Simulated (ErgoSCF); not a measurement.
**BH5O (SMILES [H]B([H])([H])<-O): a chain of runs**

Wanted: a series of 13 runs (HF/6-31G*, UHF/6-31G*, BHLYP/6-311G**, B3LYP/6-31G*, UB3LYP/6-31G*) of BH5O. The setting varied is the SCF convergence threshold, sparse threshold, subspace error. 

The calculation is run with ErgoSCF 3.8.

15 further runs of the same task are left out: 15 set aside as unsound or not needed.

**1. The structure to begin with**

BH5O: 7 atoms, total charge 0, spin state singlet. SMILES: `[H]B([H])([H])<-O`. The coordinates come from a GFN2-xTB relaxation.

Bond lengths: B1–O2 1.700 Å, O2–H3 0.963 Å, O2–H4 0.962 Å, B1–H5 1.182 Å, B1–H6 1.191 Å, B1–H7 1.182 Å. Angles: B1–O2–H3 102.2°, B1–O2–H4 102.2°, O2–B1–H5 103.7°, O2–B1–H6 104.3°, O2–B1–H7 103.7°, H3–O2–H4 109.6°, H5–B1–H6 114.2°, H5–B1–H7 114.8°, H6–B1–H7 114.2°.

**2. The energy at HF/6-31G(d) (spherical functions) (run 1)**

input.ego

```
set_nthreads("env")
molecule_inline Angstrom
B      0.067800    -0.111690    -0.668890
O      0.100820    -0.146640     1.030730
H     -0.836060    -0.142600     1.252490
H      0.486320     0.708910     1.244780
H      1.210120    -0.068530    -0.970290
H     -0.544260     0.876330    -0.930190
H     -0.484730    -1.115770    -0.958620
EOF
scf.max_number_of_iterations = 70
charge = 0
tmpdir = "."
scf.output_mulliken_pop = 1
scf.convergence_threshold = 1e-05
basis = "6-31G*"
scf.use_diagonalization = 1
run "HF"
```

The basis set 6-31G* is read from a file made from the Basis Set Exchange's data (not shown).

Run with:

```console
$ ergo < input.ego
```

The program printed:

```text
[...]
INSC SCF_general constructor, number of basis functions: 38
[...]
INSC Energy   1 =        -43.02942753255
[...]
INDE E_LUMO =          0.15606871939
[...]
INSC Energy  14 =       -102.40968179486  ( diff     -0.000000005112526 )
[...]
RESC CONVERGED after  14 iterations.
RESC FINAL ENERGY:       -102.40968179486
[...]
INSC SCF: dipole_moment_x [atomic units] =      -0.38411919
INSC SCF: dipole_moment_y [atomic units] =       0.61005795
INSC SCF: dipole_moment_z [atomic units] =       1.56945945
[...]
```

It took 2.5 s on 1 thread of Arm Neoverse V2, shared host; peak memory 0.26 GiB.

**3. The triplet: a single-point energy at UHF/6-31G(d) (spherical functions) (run 2)**

Edit input.ego of step 2 so:

```diff
@@ -10,9 +10,10 @@
 EOF
-scf.max_number_of_iterations = 70
+scf.output_mulliken_pop = 1
 charge = 0
 tmpdir = "."
-scf.output_mulliken_pop = 1
+scf.use_diagonalization = 1
 scf.convergence_threshold = 1e-05
 basis = "6-31G*"
-scf.use_diagonalization = 1
+spin_polarization = 2
+scf.max_number_of_iterations = 70
 run "HF"
```

The basis set 6-31G* is read from a file made from the Basis Set Exchange's data (not shown).

Run with:

```console
$ ergo < input.ego
```

The program printed:

```text
INMA ERGO version 3.8
[... 68 lines left out ...]
INSC nuclearEnergy, energy_2el, energy = 38.322877, 76.524715, -101.998253
[... 69 lines left out ...]
INSC nuclearEnergy, energy_2el, energy = 38.322877, 74.123529, -102.101231
[... 71 lines left out ...]
INSC nuclearEnergy, energy_2el, energy = 38.322877, 74.024608, -102.101602
[... 41 lines left out ...]
INSC SCF: dipole_moment_z [atomic units] =      -0.09334650
[... 16 lines left out ...]
INSC Sum of Mulliken atomic spin densities:       2.0000000
```

Standard output:

```text
Inline main molecule with 7 atoms.
```

Run time: 17 s. Hardware: 1 thread of Arm Neoverse V2, shared host; peak memory 0.26 GiB.

No converged result was reached.

Runs 3 to 4 aren't shown in full; the table further down has their settings and results.

**4. A single-point energy at BHLYP/6-311G(d,p) (sparse threshold 1e-06) (run 5)**

geom.xyz

```xyz
7

B      0.067800    -0.111690    -0.668890
O      0.100820    -0.146640     1.030730
H     -0.836060    -0.142600     1.252490
H      0.486320     0.708910     1.244780
H      1.210120    -0.068530    -0.970290
H     -0.544260     0.876330    -0.930190
H     -0.484730    -1.115770    -0.958620
```

input.ego

```
set_nthreads("env")
molecule "geom.xyz"
mat.sparse_threshold = 1e-06
scf.output_mulliken_pop = 1
tmpdir = "."
scf.convergence_threshold = 1e-06
scf.max_number_of_iterations = 70
basis = "6-311G**"
run "BHandHLYP"
```

The basis set 6-311G** is read from a file made from the Basis Set Exchange's data (not shown).

Run with:

```console
$ ergo < input.ego
```

The program printed:

```text
[...]
INDF Weighted mixed functional:
[...]
INSC Energy   1 =        -38.96261583868
[...]
INDE PURIFICATION CONVERGED after 45 iterations
[...]
INDE PURIFICATION CONVERGED after 48 iterations
[...]
INDE PURIFICATION CONVERGED after 35 iterations
[...]
INDE PURIFICATION CONVERGED after 35 iterations
[...]
INDE E(LUMO) - E(HOMO) <=          0.40990794329 =         11.15416342356 eV
[...]
INSC Energy  13 =       -103.02760057749  ( diff     -0.000000000015746 )
[...]
RESC CONVERGED after  13 iterations.
RESC FINAL ENERGY:       -103.02760057749
[...]
INSC SCF: dipole_moment_x [atomic units] =      -0.35781695
INSC SCF: dipole_moment_y [atomic units] =       0.56903011
INSC SCF: dipole_moment_z [atomic units] =       1.56679206
[...]
```

Wall time 9 s (1 thread of Arm Neoverse V2, shared host); peak memory 0.26 GiB.

Runs 6 to 12 aren't shown in full; the table further down has their settings and results.

**5. The triplet: a single-point energy at UB3LYP/6-31G(d) (spherical functions, subspace error 1e-08) (run 13)**

input.ego

```
set_nthreads("env")
molecule_inline Angstrom
B      0.067800    -0.111690    -0.668890
O      0.100820    -0.146640     1.030730
H     -0.836060    -0.142600     1.252490
H      0.486320     0.708910     1.244780
H      1.210120    -0.068530    -0.970290
H     -0.544260     0.876330    -0.930190
H     -0.484730    -1.115770    -0.958620
EOF
scf.max_number_of_iterations = 70
charge = 0
tmpdir = "."
scf.output_mulliken_pop = 1
scf.purification_subspace_err_limit = 1e-08
basis = "6-31G*"
spin_polarization = 2
scf.convergence_threshold = 1e-06
run "B3LYP-G"
```

The basis set 6-31G* is read from a file made from the Basis Set Exchange's data (not shown).

Run with:

```console
$ ergo < input.ego
```

The program printed:

```text
[...]
INDF Weighted mixed functional:
[...]
INSC Energy   1 =        -46.43239534055
[...]
INDE PURIFICATION CONVERGED after 46 iterations
[...]
INDE PURIFICATION CONVERGED after 42 iterations
[...]
INDE PURIFICATION CONVERGED after 34 iterations
[...]
INDE E(LUMO) - E(HOMO) <=          0.07614112469 =          2.07190556313 eV
[...]
INSC Energy  25 =       -102.78149400101  ( diff     -0.000000002423718 )
[...]
RESC CONVERGED after  25 iterations.
RESC FINAL ENERGY:       -102.78149400101
RESC FINAL <S2> =          2.00375976725
[...]
INSC SCF: dipole_moment_x [atomic units] =      -0.23216187
INSC SCF: dipole_moment_y [atomic units] =       0.38528878
INSC SCF: dipole_moment_z [atomic units] =      -0.09494601
[...]
```

Wall time 9.6 s (1 thread of Arm Neoverse V2, shared host); peak memory 0.29 GiB.

**6. The series**

```
run                                                       level  SCF convergence threshold  sparse threshold  subspace error  partner    energy (Eh)  dipole moment (D)  wall time
  1                             HF/6-31G* (spherical functions)                      1e-05                 –               –     base    -102.409682               4.39      2.5 s
  2                            UHF/6-31G* (spherical functions)                      1e-05                 –               –  triplet  not converged                  –       17 s
  3                             HF/6-31G* (spherical functions)                      1e-06                 –               –     base    -102.409682               4.39      2.6 s
  4                             HF/6-31G* (spherical functions)                      2e-07                 –               –     base    -102.409682               4.39        3 s
  5                     BHLYP/6-311G** (sparse threshold 1e-06)                      1e-06             1e-06               –     base    -103.027601               4.33        9 s
  6                     BHLYP/6-311G** (sparse threshold 1e-08)                      1e-06             1e-08               –     base    -103.027601               4.33        9 s
  7                     BHLYP/6-311G** (sparse threshold 1e-10)                      1e-06             1e-10               –     base    -103.027601               4.33        9 s
  8   B3LYP/6-31G* (spherical functions, subspace error 0.0001)                      1e-06                 –          0.0001     base    -103.046906               4.42      3.6 s
  9  UB3LYP/6-31G* (spherical functions, subspace error 0.0001)                      1e-06                 –          0.0001  triplet    -102.781494               1.17      9.6 s
 10    B3LYP/6-31G* (spherical functions, subspace error 1e-06)                      1e-06                 –           1e-06     base    -103.046906               4.42      3.6 s
 11   UB3LYP/6-31G* (spherical functions, subspace error 1e-06)                      1e-06                 –           1e-06  triplet    -102.781494               1.17      9.6 s
 12    B3LYP/6-31G* (spherical functions, subspace error 1e-08)                      1e-06                 –           1e-08     base    -103.046906               4.42      3.6 s
 13   UB3LYP/6-31G* (spherical functions, subspace error 1e-08)                      1e-06                 –           1e-08  triplet    -102.781494               1.17      9.6 s
```

**7. What came out**

| quantity | value |
| --- | --- |
| triplet, run 13: total energy | -102.78149 Eh |
| triplet, run 13: dipole moment | 1.17 D |
| triplet, run 13: ⟨S²⟩ | 2.004 |
| vertical energy of the triplet above the singlet, B3LYP/6-31G* (run 8, subspace error 0.0001) | 7.222 eV |
| vertical energy of the triplet above the singlet, B3LYP/6-31G* (run 10, subspace error 1e-06) | 7.222 eV |
| vertical energy of the triplet above the singlet, B3LYP/6-31G* (run 12, subspace error 1e-08) | 7.222 eV |

At B3LYP/6-31G*: at this shape the triplet lies 7.22 eV (697 kJ/mol) above the singlet. At B3LYP/6-31G*: at this shape the triplet lies 7.22 eV (167 kcal/mol) above the singlet. Totals of different functionals can't be ranked against each other. All runs together took 92 s, the longest 17 s. 1 of the 13 runs did not end normally.
